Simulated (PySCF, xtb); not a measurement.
trifluoromethane (CHF3), SMILES C(F)(F)F.

Harmonic wavenumbers (cm⁻¹) from GFN2-xTB (xtb 6.7.1) at its own minimum, in rising order: 450, 450, 618, 1055, 1089, 1089, 1244, 1244, 2896.

**Question.** What does B3LYP-D3(BJ)/def2-TZVP run with PySCF give at its own minimum? (Estimate from the structure and the level; the computed values follow.)

**Answer.** 501, 501, 693, 1133, 1138, 1138, 1389, 1389, 3122. Paired by order, the mean absolute difference is 97 cm⁻¹ and the zero-point energies are 14.5 and 15.7 kcal/mol.
